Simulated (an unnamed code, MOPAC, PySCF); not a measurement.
Species: C$_{4}$H$_{6}$, net charge 0, singlet state. SMILES: C1[C@H]2C[C@@H]12
Geometry from a B3LYP-D3(BJ)/def2-TZVP (unnamed code) optimisation:
```xyz
10

C     -0.0068     1.1349     0.3090
C      0.0062    -1.1329     0.3165
C      0.7428     0.0032    -0.3166
C     -0.7422    -0.0053    -0.3179
H     -0.0083     1.2368     1.3937
H     -0.0117     2.0774    -0.2278
H      0.0058    -1.2276     1.4018
H      0.0121    -2.0789    -0.2142
H      1.4255     0.0044    -1.1486
H     -1.4234    -0.0119    -1.1511
```

Unscaled harmonic wavenumbers (cm⁻¹) in rising order, each level at the stationary point that it reaches from this structure (no distance between atoms moves by over 0.3 Å); the order of modes can differ between levels, and a negative number is imaginary. B3LYP-D3(BJ)/def2-TZVP (PySCF, at the structure above): 429, 696, 746, 849, 870, 926, 956, 1013, 1084, 1105, 1113, 1135, 1170, 1183, 1299, 1315, 1495, 1533, 3056, 3061, 3161, 3163, 3236, 3248.

PM6 (MOPAC): 458, 782, 783, 847, 867, 902, 925, 928, 1020, 1043, 1051, 1076, 1116, 1147, 1294, 1336, 1340, 1536, 2714, 2718, 2779, 2782, 2802, 2813. Zero-point energy 50.1 against 54.1 kcal/mol; where all levels lie over 400 cm⁻¹, the wavenumbers are on average 0.957 times those of B3LYP-D3(BJ)/def2-TZVP.

HF/3-21G (unnamed code): 506, 789, 861, 899, 942, 1020, 1033, 1133, 1139, 1183, 1217, 1265, 1289, 1310, 1345, 1385, 1636, 1667, 3278, 3280, 3369, 3370, 3467, 3486. Zero-point energy 58.4 against 54.1 kcal/mol; where all levels lie over 400 cm⁻¹, the wavenumbers are on average 1.089 times those of B3LYP-D3(BJ)/def2-TZVP.

HF/6-31G* (unnamed code): 473, 802, 824, 934, 957, 1010, 1034, 1133, 1192, 1204, 1210, 1247, 1303, 1306, 1416, 1446, 1644, 1683, 3250, 3250, 3343, 3344, 3422, 3436. Zero-point energy 58.4 against 54.1 kcal/mol; where all levels lie over 400 cm⁻¹, the wavenumbers are on average 1.091 times those of B3LYP-D3(BJ)/def2-TZVP.

B3LYP/6-31G* (unnamed code): 424, 693, 758, 858, 873, 934, 963, 1017, 1095, 1119, 1121, 1149, 1186, 1195, 1313, 1334, 1520, 1559, 3070, 3072, 3172, 3174, 3246, 3258. Zero-point energy 54.5 against 54.1 kcal/mol; where all levels lie over 400 cm⁻¹, the wavenumbers are on average 1.008 times those of B3LYP-D3(BJ)/def2-TZVP.
